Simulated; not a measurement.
The input, for the program:

```yaml
crystal:
  periodic: [false, false, false]
  atoms:
    - {symbol: C, position_ang: [0.006747, -0.000246, 0.010325]}
    - {symbol: H, position_ang: [0.370563, 0.733604, 0.747152]}
    - {symbol: H, position_ang: [-0.320322, -0.702123, 0.704767]}
    - {symbol: H, position_ang: [-0.411121, 0.726333, -0.766551]}
    - {symbol: H, position_ang: [0.280486, -0.754885, -0.808404]}
basis:
  gaussian: {orbitals: cc-pVDZ}
total_charge: 1
magnetization: {spin_polarized: true, initial_magnetization: 1}
hamiltonian: {pseudopotentials: {relativity: none}}
correlation: {method: mp2, electrons: outside_noble_gas}
frozen_core: true
output: {forces: true}
```

```sh
$ dft run in.yaml --threads 1 --pin off --events-out ev --progress --plain --max-ram 2393MiB
```

Task: How does this run end?

Result: Refused. The input was made wrong on purpose (unknown input key), so the run isn't a sound calculation of what was asked.
```
Error: YAML parse error: error: line 15 column 1: unknown field `frozen_core`, expected one of crystal, accuracy, basis, kpoints, hamiltonian, magnetization, projection, total_charge, correlation, batch, efield, external_charges, scf, relax, neb, saddle, md, ramp, phonons, dielectric, real_time, elastic, magnetic_configurations, gw, evaluate, workflow, output, checkpoint, execution
  --> <input>:15:1
   |
13 | hamiltonian: {pseudopotentials: {relativity: none}}
14 | correlation: {method: mp2, electrons: outside_noble_gas}
15 | frozen_core: true
   | ^ unknown field `frozen_core`, expected one of crystal, accuracy, basis, kpoints, hamiltonian, magnetization, projection, total_charge, correlation, batch, efield, external_charges, scf, relax, neb, saddle, md, ramp, phonons, dielectric, real_time, elastic, magnetic_configurations, gw, evaluate, workflow, output, checkpoint, execution
16 | output: {forces: true}
   |
```

Time and hardware: the MP2/cc-pVDZ run behind this (5 atoms in its input) lasted 0.03 s of wall time on one thread of Arm Neoverse V1. The host was shared with other jobs. The program was a development build.
